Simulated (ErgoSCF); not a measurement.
**CH3BO (Borane carbonyl) at 6 levels**

Wanted: a comparison of 6 runs (HF/STO-3G, HF/def2-SVP, B3LYP/3-21G, B3LYP/6-31G*, B3LYP/6-31G**, PBE0/def2-SVP) of CH3BO (Borane carbonyl). 

The results are computed with ErgoSCF 3.8.

## 1. The system as given

CH3BO has 6 atoms, charge 0, and is taken as a singlet. SMILES: `[BH3-]C#[O+]`. Geometry: relaxed at GFN2-xTB.

Bond lengths: B1–C2 1.473 Å, C2–O3 1.142 Å, B1–H4 1.186 Å, B1–H5 1.187 Å, B1–H6 1.188 Å. Angles: B1–C2–O3 178.8°, C2–B1–H4 107.2°, C2–B1–H5 106.3°, C2–B1–H6 105.3°, H4–B1–H5 112.5°, H4–B1–H6 112.5°, H5–B1–H6 112.4°.

## 2. A single-point energy at HF/STO-3G (run 1)

input.ego reads:

```
set_nthreads("env")
molecule_inline Angstrom
B       -0.267820       0.395530      -0.192970
C        0.482140      -0.749160       0.351570
O        1.081050      -1.621230       0.782350
H       -1.421210       0.151210      -0.065180
H        0.052740       0.493160      -1.331590
H        0.073090       1.330480       0.455820
EOF
scf.output_mulliken_pop = 1
scf.use_diagonalization = 1
tmpdir = "."
scf.max_number_of_iterations = 120
basis = "STO-3G"
run "HF"
```

The basis set STO-3G is read from a file made from the Basis Set Exchange's data (not shown).

Run with:

```
$ ergo input.ego
```

Log:

```text
[...]
INSC SCF_general constructor, number of basis functions: 18
[...]
INSC Energy   1 =       -106.79797172792
[...]
INDE E_LUMO =          0.19901864562
[...]
INSC Energy  17 =       -137.32323558612  ( diff     -0.000000000000369 )
[...]
RESC CONVERGED after  17 iterations.
RESC FINAL ENERGY:       -137.32323558612
[...]
INSC SCF: dipole_moment_x [atomic units] =       0.54645394
INSC SCF: dipole_moment_y [atomic units] =      -0.84313593
INSC SCF: dipole_moment_z [atomic units] =       0.39783622
[...]
```

Wall time 1.4 s (1 thread of Arm Neoverse V1, shared host); peak memory 0.26 GiB.

## 3. The energy at HF/def2-SVP (run 2)

molecule.xyz reads:

```xyz
6

B     -0.267820     0.395530    -0.192970
C      0.482140    -0.749160     0.351570
O      1.081050    -1.621230     0.782350
H     -1.421210     0.151210    -0.065180
H      0.052740     0.493160    -1.331590
H      0.073090     1.330480     0.455820
```

input.ego reads:

```
set_nthreads(1)
molecule "molecule.xyz"
scf.max_number_of_iterations = 120
basis = "def2-SVP"
scf.use_diagonalization = 1
spin_polarization = 0
scf.output_mulliken_pop = 1
tmpdir = "."
run "HF"
```

The basis set def2-SVP is read from a file made from the Basis Set Exchange's data (not shown).

Run with:

```
$ ergo input.ego
```

Log:

```text
[...]
INSC SCF_general constructor, number of basis functions: 57
[...]
INSC Energy   1 =        -46.51477671004
[...]
INDE E_LUMO =          0.09677856026
[...]
INSC Energy  18 =       -139.02205947430  ( diff     -0.000000000000909 )
[...]
RESC CONVERGED after  18 iterations.
RESC FINAL ENERGY:       -139.02205947430
[...]
INSC SCF: dipole_moment_x [atomic units] =       0.30586646
INSC SCF: dipole_moment_y [atomic units] =      -0.48902616
INSC SCF: dipole_moment_z [atomic units] =       0.22452377
[...]
```

Run time: 10 s. Hardware: 1 thread of Arm Neoverse V1, shared host; peak memory 0.26 GiB.

Run 3 isn't shown in full; the table further down has it.

## 4. A single-point energy at B3LYP/6-31G(d) (spherical functions) (run 4)

ergo.in reads:

```
set_nthreads(1)
scf.use_diagonalization = 1
XC.angint = 41
scf.output_mulliken_pop = 1
basis = "6-31G*"
tmpdir = "."
scf.max_number_of_iterations = 120
XC.radint = 1e-11
XC.sparse_mode = 0
molecule_inline
B  -0.50610645 0.74744337 -0.36466045
C  0.91111255 -1.41570722 0.66437101
O  2.04288843 -3.06368069 1.47842723
H  -2.68569767 0.28574549 -0.12317235
H  0.09966416 0.93193734 -2.51634041
H  0.13812008 2.51424281 0.86137496
EOF
run "B3LYP-G"
```

The basis set 6-31G* is read from a file made from the Basis Set Exchange's data (not shown).

Run with:

```
$ ergo ergo.in
```

Log:

```text
[...]
INDF Weighted mixed functional:
[...]
INSC Energy   1 =        -61.46596175287
[...]
INDE E_LUMO =         -0.05528025221
[...]
INSC Energy  21 =       -139.96640046133  ( diff     -0.000000000004718 )
[...]
RESC CONVERGED after  21 iterations.
RESC FINAL ENERGY:       -139.96640046133
[...]
INSC SCF: dipole_moment_x [atomic units] =       0.26281490
INSC SCF: dipole_moment_y [atomic units] =      -0.41155039
INSC SCF: dipole_moment_z [atomic units] =       0.19196147
[...]
```

Wall time 12 s (1 thread of Arm Neoverse V1, shared host); peak memory 0.26 GiB.

Run 5 isn't shown in full; the table further down has it.

## 5. The energy at PBE0/def2-SVP (run 6)

molecule.xyz: that of step 3 with these lines changed.

```diff
@@ -1,3 +1,3 @@
 6
-
+CH3BO
 B     -0.267820     0.395530    -0.192970
```

input.ego reads:

```
set_nthreads(1)
molecule "molecule.xyz"
scf.max_number_of_iterations = 120
XC.sparse_mode = 0
XC.radint = 1e-11
scf.use_diagonalization = 1
basis = "def2-SVP"
XC.angint = 41
scf.output_mulliken_pop = 1
tmpdir = "."
run "PBE0"
```

The basis set def2-SVP is read from a file made from the Basis Set Exchange's data (not shown).

Run with:

```
$ ergo input.ego
```

Log:

```text
[...]
INDF Weighted mixed functional:
[...]
INSC Energy   1 =        -50.98098006849
[...]
INDE E_LUMO =         -0.05113500061
[...]
INSC Energy  21 =       -139.68897399346  ( diff     -0.000000000000654 )
[...]
RESC CONVERGED after  21 iterations.
RESC FINAL ENERGY:       -139.68897399346
[...]
INSC SCF: dipole_moment_x [atomic units] =       0.25196537
INSC SCF: dipole_moment_y [atomic units] =      -0.39353914
INSC SCF: dipole_moment_z [atomic units] =       0.18389680
[...]
```

It took 16 s on 1 thread of Arm Neoverse V1, shared host; peak memory 0.26 GiB.

## 6. All runs side by side

```csv
run,level,integration grid,radint,angular grid order,energy (Eh),dipole moment (D),wall time
1,HF/STO-3G,–,–,–,-137.323236,2.75,1.4 s
2,HF/def2-SVP,–,–,–,-139.022059,1.57,10 s
3,B3LYP/3-21G,Turbo,1e-11,41,-139.192085,1.47,5.1 s
4,B3LYP/6-31G* (spherical functions),Turbo,1e-11,41,-139.966400,1.33,12 s
5,B3LYP/6-31G** (spherical functions),Turbo,1e-11,41,-139.969222,1.30,17 s
6,PBE0/def2-SVP,Turbo,1e-11,41,-139.688974,1.28,16 s
```

## 7. Results

| quantity | value |
| --- | --- |
| run 6: total energy | -139.68897 Eh |
| run 6: dipole moment | 1.28 D |

What this shows: The dipole moment runs from 1.28 D (PBE0/def2-SVP) to 2.75 D (HF/STO-3G). The two ends differ in method and basis. Totals of different functionals can't be ranked against each other. In run 1 the basis is minimal, so dipoles, gaps and forces are rough. All runs together took 63 s, the longest 17 s.
